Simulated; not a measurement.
Debugging a ladder of basis sets of AlClH4Si, SMILES [AlH2][SiH2]Cl (unnamed code through its Python package).

`alclh4si.xyz`
```text
7

Al   -0.96410    0.36450   -0.81310
Si    0.81290   -0.21790    0.52880
Cl    0.17810   -1.69920    1.86100
H    -1.65800   -0.66970   -1.74770
H    -1.53000    1.91230   -0.83500
H     1.29570    0.97340    1.27510
H     1.92670   -0.73140   -0.31480
```

`basis_alclh4si.py`:
```python
from dataclasses import dataclass

import dft as az


@dataclass(frozen=True)
class Options:
    level: str = "MP2"


opts = Options()


def main() -> None:
    molecule = az.Crystal.molecule_from_extxyz("alclh4si.xyz")

    setup = (
        molecule.calculation()
        .correlation(opts.level)
        .hubbard("Al", "p", u_eff=4.0)
    )

    energies = {}
    for basis in ["cc-pVDZ", "cc-pVTZ"]:
        summary = setup.basis(gaussian=basis).run().report
        size = summary["n_frozen"] + summary["n_occupied"][0] + summary["n_virtual"][0]
        energies[basis] = (summary["reference_energy_ev"] / 27.211386246, summary["free_energy_ev"] / 27.211386246)
        print(f"{basis:14s} {size:4d} orbitals  reference {energies[basis][0]:14.6f} Ha  total {energies[basis][1]:14.6f} Ha")

    small, large = (energies[b][1] - energies[b][0] for b in ("cc-pVDZ", "cc-pVTZ"))
    limit = (3 ** 3 * large - 2 ** 3 * small) / (3 ** 3 - 2 ** 3)
    print(f"correlation energy: {small:.6f} and {large:.6f} Ha, extrapolated {limit:.6f} Ha")
    print(f"share caught by the larger set: {100 * large / limit:.1f} %")


if __name__ == "__main__":
    main()
```

```console
$ python basis_alclh4si.py
Traceback (most recent call last):
  File "basis_alclh4si.py", line 37, in <module>
    main()
    ~~~~^^
  File "basis_alclh4si.py", line 25, in main
    summary = setup.basis(gaussian=basis).run().report
              ~~~~~~~~~~~~~~~~~~~~~~~~~~~~~~~^^
  ...
dft.RefusalError: invalid value for `basis.gaussian`: such a run doesn't read hamiltonian.hubbard; remove what it names
$ echo $?
1
```
(Library frames cut from the traceback.)

Why does it end like this?

The fault: a Hubbard U isn't read in a Gaussian basis. The correction:

```diff
--- before
+++ after
@@ -16,7 +16,3 @@
 
-    setup = (
-        molecule.calculation()
-        .correlation(opts.level)
-        .hubbard("Al", "p", u_eff=4.0)
-    )
+    setup = molecule.calculation().correlation(opts.level)
```

With that change:

```console
$ python basis_alclh4si.py
cc-pVDZ          74 orbitals  reference    -992.698992 Ha  total    -992.996673 Ha
cc-pVTZ         158 orbitals  reference    -992.743459 Ha  total    -993.135035 Ha
correlation energy: -0.297681 and -0.391576 Ha, extrapolated -0.431110 Ha
share caught by the larger set: 90.8 %
```

Caveats:
- The drop along the ladder measures the basis error, and is no property of the molecule.
- The geometry is a force-field or estimated start, not a minimum of this method, and the last set is no limit. Much of the fall in a total is atomic energy, which cancels in bond and reaction energies.
- Inner cores stay frozen, so this is valence correlation.
- For Al to Cl the sets with a tight d function, cc-pV(X+d)Z, are usual.
- An extrapolation from small basis sets is rough.
- It ran for 4.4 s on 1 thread of Arm Neoverse V1, on a shared host, peak memory 0.33 GiB.
